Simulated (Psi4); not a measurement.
# UHF/6-311G(d,p) (sweep point 6) run of C2HF2 (SMILES F/[C]=C\F)

Aim: the vertical ionisation energy of C2HF2 at UHF/6-311G** (sweep point 6), from 2 runs. 

Program for the calculation: Psi4 1.11.

## 1. Starting point

C2HF2 has 5 atoms, charge 0, and is taken as a doublet. As SMILES, `F/[C]=C\F`. The shape is that of a PBE0-D4/def2-TZVP optimisation.

Bond lengths: F1–C2 1.295 Å, C2–C3 1.313 Å, C3–F4 1.341 Å, C3–H5 1.080 Å. Angles: F1–C2–C3 131.7°, C2–C3–F4 122.5°, C2–C3–H5 122.5°, F4–C3–H5 115.0°.

## 2. The energy at UHF/6-311G(d,p) (sweep point 6)

Contents of job.py:

```python
import psi4

psi4.set_memory(1600000000)
psi4.set_num_threads(1)
psi4.core.set_output_file('output.dat', False)

geom = psi4.geometry("""
0 2
F     -1.049400     0.476000    -1.486200
C     -0.104000    -0.180300    -0.893200
C      0.314100    -0.175100     0.351300
F     -0.242000     0.599600     1.294700
H      1.131100    -0.793900     0.692000
symmetry c1
""")

psi4.set_options({
    'basis': '6-311G**',
    'reference': 'uhf',
    'puream': True,
    'scf_type': 'pk',
    'maxiter': 150,
})

energy_value = psi4.energy('hf', molecule=geom)
print(f'total energy {energy_value:.8f} hartree = {energy_value * 27.211386:.5f} eV')
for k, v in sorted(psi4.core.scalar_variables().items()):
    print(f'{k:45s} {v:18.10f}')
```

Started as:

```sh
$ python job.py
```

output.dat:

```text
[...]
  Running in c1 symmetry.
[...]
  Nuclear repulsion =  105.172287960064480
[...]
  Multiplicity = 2
[...]
  Nalpha       = 16
  Nbeta        = 15
[...]
    Number of basis functions: 78
[...]
   @UHF iter   1:  -275.07841616761471   -6.70553e-01   4.21528e-03 DIIS/ADIIS
[...]
   @UHF iter  13:  -275.14759783504473   -6.54007e-08   9.00305e-07 DIIS
[...]
   @S^2 Observed:                9.470930483E-01
[...]
    Orbital Energies [Eh]
    ---------------------
    Alpha Occupied:
       1A    -26.352052     2A    -26.314977     3A    -11.366859
       4A    -11.331079     5A     -1.689530     6A     -1.635949
       7A     -1.084083     8A     -0.871807     9A     -0.790825
      10A     -0.768213    11A     -0.753755    12A     -0.718877
      13A     -0.686148    14A     -0.605728    15A     -0.492767
      16A     -0.418679
    Alpha Virtual:
      17A      0.168475    18A      0.177122    19A      0.249423
      20A      0.406999    21A      0.438895    22A      0.532042
      23A      0.544834    24A      0.594215    25A      0.637286
[...]
  @UHF Final Energy:  -275.14759783504473
   => Energetics <=
    Nuclear Repulsion Energy =            105.1722879600644802
    One-Electron Energy =                -589.6161228980286069
    Two-Electron Energy =                 209.2962371029194060
    Total Energy =                       -275.1475978350447349
  UHF NO Occupations:
  HONO-2 :   14  A 1.9979804
  HONO-1 :   15  A 1.9009827
[...]
 Multipole Moments:
 ------------------------------------------------------------------------------------
     Multipole            Electronic (a.u.)      Nuclear  (a.u.)        Total (a.u.)
 ------------------------------------------------------------------------------------
 L = 1.  Multiply by 2.5417464519 to convert [e a0] to [Debye]
 Dipole X            :         -1.4089529            1.9641372            0.5551844
 Dipole Y            :          1.0145013           -1.5273652           -0.5128638
 Dipole Z            :         -0.7626511            0.6871026           -0.0755485
 Magnitude           :                                                    0.7595831
[...]
```

On the terminal:

```text
total energy -275.14759784 hartree = -7487.14749 eV
CURRENT ENERGY                                   -275.1475978350
CURRENT REFERENCE ENERGY                         -275.1475978350
DD SOLVATION ENERGY                                 0.0000000000
HF KINETIC ENERGY                                 275.1802957036
HF POTENTIAL ENERGY                              -550.3278935386
HF TOTAL ENERGY                                  -275.1475978350
HF VIRIAL RATIO                                     1.9998811766
NUCLEAR REPULSION ENERGY                          105.1722879601
ONE-ELECTRON ENERGY                              -589.6161228980
PCM POLARIZATION ENERGY                             0.0000000000
PE ENERGY                                           0.0000000000
SCF ITERATION ENERGY                             -275.1475978350
SCF ITERATIONS                                     13.0000000000
SCF TOTAL ENERGY                                 -275.1475978350
TWO-ELECTRON ENERGY                               209.2962371029
```

Wall time 1.9 s (1 thread of Intel Xeon 6975P-C (Granite Rapids), shared host); peak memory 0.26 GiB.

## 3. The singlet cation

Contents of run.py:

```python
import psi4

psi4.set_memory(1600000000)
psi4.set_num_threads(1)
psi4.core.set_output_file('run.log', False)

geom = psi4.geometry("""
1 1
F     -1.049400     0.476000    -1.486200
C     -0.104000    -0.180300    -0.893200
C      0.314100    -0.175100     0.351300
F     -0.242000     0.599600     1.294700
H      1.131100    -0.793900     0.692000
symmetry c1
""")

psi4.set_options(dict(basis='6-311G**', puream=True, scf_type='pk'))

e_tot = psi4.energy('hf')
print('E =', round(e_tot, 9))
```

Started as:

```sh
$ python run.py
```

run.log, shortened:

```text
[...]
  Running in c1 symmetry.
[...]
  Nuclear repulsion =  105.172287960064480
[...]
  Multiplicity = 1
[...]
  Nalpha       = 15
  Nbeta        = 15
[...]
    Number of basis functions: 78
[...]
   @RHF iter   1:  -274.59517181920324   -1.87309e-01   5.95765e-03 ADIIS/DIIS
[...]
   @RHF iter  10:  -274.72375558028091   -5.12242e-08   5.34083e-07 DIIS
[...]
    Orbital Energies [Eh]
    ---------------------
    Doubly Occupied:
       1A    -26.704251     2A    -26.608549     3A    -11.768122
       4A    -11.685048     5A     -2.005864     6A     -1.913346
       7A     -1.393315     8A     -1.167948     9A     -1.071262
      10A     -1.064345    11A     -1.038682    12A     -0.993820
      13A     -0.969975    14A     -0.887761    15A     -0.727886
[...]
  @RHF Final Energy:  -274.72375558028091
   => Energetics <=
    Nuclear Repulsion Energy =            105.1722879600644802
    One-Electron Energy =                -579.7917413560920750
    Two-Electron Energy =                 199.8956978157467006
    Total Energy =                       -274.7237555802809084
[...]
 Multipole Moments:
 ------------------------------------------------------------------------------------
     Multipole            Electronic (a.u.)      Nuclear  (a.u.)        Total (a.u.)
 ------------------------------------------------------------------------------------
 L = 1.  Multiply by 2.5417464519 to convert [e a0] to [Debye]
 Dipole X            :         -0.8115652            1.9641372            1.1525720
 Dipole Y            :          0.2841239           -1.5273652           -1.2432413
 Dipole Z            :         -1.4375364            0.6871026           -0.7504338
 Magnitude           :                                                    1.8539747
[...]
```

On the terminal:

```text
E = -274.72375558
```

It took 1.6 s on 1 thread of Intel Xeon 6975P-C (Granite Rapids), shared host; peak memory 0.25 GiB.

## 4. Outcome

At UHF/6-311G** (sweep point 6):

| quantity | value |
| --- | --- |
| doublet C2HF2: total energy | -275.14760 Eh |
| doublet C2HF2: dipole moment | 1.93 D |
| doublet C2HF2: HOMO energy (highest over α and β) | -10.98 eV |
| doublet C2HF2: LUMO energy (lowest over α and β) | 2.31 eV |
| doublet C2HF2: ⟨S²⟩ | 0.947 |
| singlet cation: total energy | -274.72376 Eh |
| singlet cation: HOMO energy | -19.81 eV |
| singlet cation: LUMO energy | -9.38 eV |
| singlet cation: HOMO–LUMO gap | 10.42 eV |
| vertical ionisation energy (to the singlet cation) | 11.533 eV |

**Reading.** The vertical ionisation energy comes to 11.53 eV (266 kcal/mol). Only the singlet of the ionised species was computed; a triplet could lie lower. ⟨S²⟩ (doublet C2HF2) is 0.95 where a pure doublet has 0.75: the reference is spin-contaminated.
